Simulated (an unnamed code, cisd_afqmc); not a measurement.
Species: Ge, charge 0, triplet.

Wanted: first ionisation energy (Ge+ (doublet) against Ge (triplet)), in eV. UHF or UKS for unpaired electrons; spin-orbit terms are left out. Correlated methods leave the cores frozen (noble-gas shells, and filled d and f shells in the p block). No relativity. AFQMC is phaseless with a CISD trial state; ± is one standard error, without the phaseless bias. Outlying blocks are dropped, and bars are widened where a walk drifts. Over all cases where full CI ran beside it in this data, AFQMC minus full CI had a median of +0.1 mEh and passed +0.4 mEh in a tenth of the cases. CBS(X,Y): correlation extrapolated as X^-3, Hartree-Fock from the larger set. A bracket is a step between two methods taken in the basis named. Double hybrids freeze cores in their MP2 part. Full CI freezes restricted core orbitals, also for open shells; the composite that ends in it estimates full CI at the basis-set limit. For partners of very few electrons the exact lower level stands in for a higher one.

Measured: 7.90 eV (NIST values in pymatgen's periodic table), between the lowest fine-structure levels.

| level | program | first ionisation energy (eV) | error against that value |
|---|---|---|---|
| r2SCAN/def2-TZVPD | unnamed code | 8.08 | 0.18 |
| B2PLYP/def2-TZVPD | unnamed code | 7.77 | -0.13 |
| MP2/aug-cc-pVDZ | unnamed code | 7.72 | -0.18 |
| CCSD/aug-cc-pVQZ | unnamed code | 7.83 | -0.07 |
| CCSD/CBS(aug-cc-pVTZ,aug-cc-pVQZ) | unnamed code | 7.84 | -0.06 |
| CCSD(T)/aug-cc-pVDZ | unnamed code | 7.75 | -0.15 |
| CCSD(T)/aug-cc-pVQZ | unnamed code | 7.86 | -0.04 |
| CCSDTQ/aug-cc-pVDZ | unnamed code | 7.76 | -0.14 |
| CCSD(T)/CBS(aug-cc-pVTZ,aug-cc-pVQZ) + [CCSDT(Q) - CCSD(T)]/aug-cc-pVDZ | unnamed code | 7.88 | -0.02 |
| CCSD(T)/CBS(aug-cc-pVTZ,aug-cc-pVQZ) + [AFQMC/CISD - CCSD(T)]/aug-cc-pVTZ | unnamed code + cisd_afqmc | 7.88 ± 0.01 | -0.02 |
| CCSD(T)/CBS(aug-cc-pVTZ,aug-cc-pVQZ) + [CCSDT(Q) - CCSD(T)]/aug-cc-pVQZ + [FCI - CCSDT(Q)]/aug-cc-pVTZ | unnamed code | 7.88 | -0.02 |

The unnamed code is an electronic-structure program.
